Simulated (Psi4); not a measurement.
**USCAN/def2-TZVP (sweep point 4) run of [OF2]+ (SMILES F[O+]F)**

What is the vertical ionisation energy of [OF2]+ at USCAN/def2-TZVP (sweep point 4)? 

Program for the calculation: Psi4 1.11.

4 further runs of the same task are left out: 4 set aside as unsound or not needed.

## Step 1: Starting point

[OF2]+: 3 atoms, total charge +1, spin state doublet. As SMILES, `F[O+]F`. The coordinates come from a PBE0-D4/def2-TZVP relaxation.

Bond lengths: F1–O2 1.297 Å, O2–F3 1.297 Å. Angles: F1–O2–F3 108.0°.

## Step 2: A single-point energy at USCAN/def2-TZVP (sweep point 4)

calc.inp

```
memory 1.6 GB

molecule geom {
  1 2
  F      0.920200    -0.309010     0.473410
  O      0.000640     0.505210     0.055670
  F     -0.920840    -0.196190    -0.529090
  symmetry c1
}

set {
  basis def2-TZVP
  reference uks
  puream true
  scf_type pk
  dft_radial_points 50
  dft_spherical_points 194
  maxiter 100
}

e_tot, wfn = energy("scan", return_wfn=True)
print_variables()
```

Run with:

```console
$ psi4 -n 1 calc.inp calc.out
```

calc.out, cut to the lines that bear on the results:

```text
[...]
  Running in c1 symmetry.
[...]
  Nuclear repulsion =   79.155290775448890
[...]
  Multiplicity = 2
[...]
  Nalpha       = 13
  Nbeta        = 12
[...]
    Number of basis functions: 93
[...]
   @UKS iter   1:  -274.17009888910013    4.61392e-01   4.91802e-03 ADIIS/DIIS
[...]
   @UKS iter  10:  -274.24149128328713   -4.62085e-08   5.08173e-07 DIIS
[...]
   @S^2 Observed:                7.536319199E-01
[...]
    Orbital Energies [Eh]
    ---------------------
    Alpha Occupied:
       1A    -25.019019     2A    -25.019015     3A    -19.666549
       4A     -1.792284     5A     -1.630094     6A     -1.303785
       7A     -1.022786     8A     -0.984083     9A     -0.967244
      10A     -0.834724    11A     -0.794692    12A     -0.793767
      13A     -0.725128
    Alpha Virtual:
      14A     -0.470974    15A     -0.420085    16A      0.042449
      17A      0.102391    18A      0.103702    19A      0.113497
      20A      0.255469    21A      0.265116    22A      0.296480
      23A      0.299223    24A      0.318926    25A      0.422629
[...]
  @UKS Final Energy:  -274.24149128328713
   => Energetics <=
    Nuclear Repulsion Energy =             79.1552907754488899
    One-Electron Energy =                -528.1016022489768602
    Two-Electron Energy =                 203.5442986118657700
    DFT Exchange-Correlation Energy =     -28.8394784216249285
    Empirical Dispersion Energy =           0.0000000000000000
    VV10 Nonlocal Energy =                  0.0000000000000000
    Total Energy =                       -274.2414912832871323
[...]
 Multipole Moments:
 ------------------------------------------------------------------------------------
     Multipole            Electronic (a.u.)      Nuclear  (a.u.)        Total (a.u.)
 ------------------------------------------------------------------------------------
 L = 1.  Multiply by 2.5417464519 to convert [e a0] to [Debye]
 Dipole X            :         -0.0119839            0.0231422            0.0111584
 Dipole Y            :         -0.2214954            0.4280823            0.2065869
 Dipole Z            :          0.0000000            0.0000000            0.0000000
 Magnitude           :                                                    0.2068880
[...]
```

It took 8.7 s on 1 thread of Intel Xeon at 2.70GHz, shared host; peak memory 0.51 GiB.

## Step 3: Singlet [OF2]2+ at the same level

f2o.in

```
memory 1600 mb

molecule mol {
  2 1
  F      0.920200    -0.309010     0.473410
  O      0.000640     0.505210     0.055670
  F     -0.920840    -0.196190    -0.529090
  symmetry c1
}

set {
  basis def2-TZVP
  reference rks
  puream true
  scf_type pk
  dft_radial_points 50
  dft_spherical_points 194
}

energy('scan')
```

Run with:

```console
$ psi4 -i f2o.in -o f2o.out -n 1
```

f2o.out, cut to the lines that bear on the results:

```text
[...]
  Running in c1 symmetry.
[...]
  Nuclear repulsion =   79.155290775448890
[...]
  Multiplicity = 1
[...]
  Nalpha       = 12
  Nbeta        = 12
[...]
    Number of basis functions: 93
[...]
   @RKS iter   1:  -273.07986402024432    1.55163e+00   8.50612e-03 ADIIS/DIIS
[...]
   @RKS iter   9:  -273.32584820571248   -1.65191e-08   4.29853e-07 DIIS
[...]
    Orbital Energies [Eh]
    ---------------------
    Doubly Occupied:
       1A    -25.488266     2A    -25.488263     3A    -20.165442
       4A     -2.220810     5A     -2.051353     6A     -1.710407
       7A     -1.440480     8A     -1.374643     9A     -1.368334
      10A     -1.228669    11A     -1.202516    12A     -1.201549
[...]
  @RKS Final Energy:  -273.32584820571248
   => Energetics <=
    Nuclear Repulsion Energy =             79.1552907754488899
    One-Electron Energy =                -516.8920366761165042
    Two-Electron Energy =                 192.6423624494900366
    DFT Exchange-Correlation Energy =     -28.2314647545348940
    Empirical Dispersion Energy =           0.0000000000000000
    VV10 Nonlocal Energy =                  0.0000000000000000
    Total Energy =                       -273.3258482057124752
[...]
 Multipole Moments:
 ------------------------------------------------------------------------------------
     Multipole            Electronic (a.u.)      Nuclear  (a.u.)        Total (a.u.)
 ------------------------------------------------------------------------------------
 L = 1.  Multiply by 2.5417464519 to convert [e a0] to [Debye]
 Dipole X            :         -0.0107575            0.0231422            0.0123848
 Dipole Y            :         -0.1988709            0.4280823            0.2292114
 Dipole Z            :          0.0000000            0.0000000            0.0000000
 Magnitude           :                                                    0.2295457
[...]
```

It took 7.5 s on 1 thread of Intel Xeon at 2.70GHz, shared host; peak memory 0.51 GiB.

## Step 4: What came out

At USCAN/def2-TZVP (sweep point 4):

| quantity | value |
| --- | --- |
| doublet [OF2]+: total energy | -274.24149 Eh |
| doublet [OF2]+: HOMO energy (highest over α and β) | -19.73 eV |
| doublet [OF2]+: LUMO energy (lowest over α and β) | -17.00 eV |
| doublet [OF2]+: ⟨S²⟩ | 0.754 |
| singlet [OF2]2+: total energy | -273.32585 Eh |
| singlet [OF2]2+: HOMO energy | -32.70 eV |
| singlet [OF2]2+: LUMO energy | -30.12 eV |
| singlet [OF2]2+: HOMO–LUMO gap | 2.58 eV |
| vertical ionisation energy (to the singlet dication) | 24.916 eV |

The vertical ionisation energy comes to 24.92 eV (575 kcal/mol). Only the singlet of the ionised species was computed; a triplet could lie lower.
